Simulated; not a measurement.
Input file:

```yaml
crystal:
  periodic: [false, false, false]
  atoms:
    - {symbol: H, position_ang: [-2.738293, 0.054876, 0.000000]}
    - {symbol: H, position_ang: [-1.344293, 0.054876, 0.000000]}
    - {symbol: Si, position_ang: [0.095707, 0.054876, 0.000000]}
    - {symbol: H, position_ang: [0.707888, -0.819409, 1.090012]}
    - {symbol: H, position_ang: [0.707888, -0.819409, -1.090012]}
basis:
  gaussian: {orbitals: 6-31G}
magnetization: {spin_polarized: false}
correlation: {method: ccsd_t, electrons: all, diis_vectors: 1}
```

```sh
$ dft run in.yaml --threads 1 --pin off --events-out ev --progress --plain --max-ram 2393MiB
```

The program prints:

```
268 factors; integrals over basis functions are off by at most 3.7e-4 eV
mean field evaluation 1: about -7917.2954 eV, gradient 6.9e0 eV
mean field evaluation 2: about -7917.2973 eV, gradient 6.9e0 eV
mean field evaluation 4: about -7917.5925 eV, gradient 3.7e-1 eV
mean field evaluation 8: about -7917.5937 eV, gradient 1.5e-6 eV
mean field evaluation 16: about -7917.5917 eV, gradient 3.2e-2 eV
mean field evaluation 32: about -7914.3148 eV, gradient 7.1e-2 eV
mean field -7917.59373411 eV, -290.9662029907 hartree, gradient 1.6e-6 eV, S^2 0.000000; 1 other end points of the search recorded, 0 dependent functions left out; unrestricted orbitals would lower it
determinant -7917.59373411 eV, -290.9662029907 hartree, with singles and doubles -7921.66406511 eV, -291.1157848959 hartree
determinant -7914.31268443 eV, -290.8456266389 hartree, with singles and doubles -7919.92274825 eV, -291.0517926819 hartree
mean field evaluation 64: about -7918.0052 eV, gradient 2.6e0 eV
unrestricted determinant -7919.67674722 eV, -291.0427523106 hartree, S^2 0.9631
reference -7917.59373411 eV, -290.9662029907 hartree; 9, 9 occupied and 12, 12 virtual orbitals, 268 factors
second order -2.57063956 eV of doubles, -0.00000000 eV of singles
cycle   1  -3.15756383 eV  change   -7.2e-1 eV  update   1.3e-1
cycle   2  -3.98587187 eV  change   -8.3e-1 eV  update   8.9e-2
cycle   3  -4.05436081 eV  change   -6.8e-2 eV  update   3.0e-2
cycle   4  -4.08904803 eV  change   -3.5e-2 eV  update   1.5e-2
cycle   5  -4.07984681 eV  change    9.2e-3 eV  update   5.6e-3
cycle   6  -4.07204645 eV  change    7.8e-3 eV  update   3.1e-3
cycle   7  -4.07057851 eV  change    1.5e-3 eV  update   1.2e-3
cycle   8  -4.07002793 eV  change    5.5e-4 eV  update   6.3e-4
cycle   9  -4.06940009 eV  change    6.3e-4 eV  update   3.6e-4
cycle  10  -4.06922186 eV  change    1.8e-4 eV  update   1.8e-4
cycle  11  -4.06895767 eV  change    2.6e-4 eV  update   1.2e-4
cycle  12  -4.06877937 eV  change    1.8e-4 eV  update   6.3e-5
cycle  13  -4.06871281 eV  change    6.7e-5 eV  update   2.3e-5
cycle  14  -4.06869273 eV  change    2.0e-5 eV  update   1.3e-5
cycle  15  -4.06867553 eV  change    1.7e-5 eV  update   7.5e-6
cycle  16  -4.06866421 eV  change    1.1e-5 eV  update   4.6e-6
cycle  17  -4.06865950 eV  change    4.7e-6 eV  update   1.9e-6
perturbative correction -0.16970270 eV, -0.0062364592 hartree
WARN: these amplitudes may be one of several solutions (largest doubles amplitude 0.53, level shift 0.87 eV)
Total energy: -7921.83209631 eV, -291.1219599287 hartree
```

Ran on 1 thread of Arm Neoverse V1, shared host: 0.42 s wall, 0.14 GiB peak host memory.
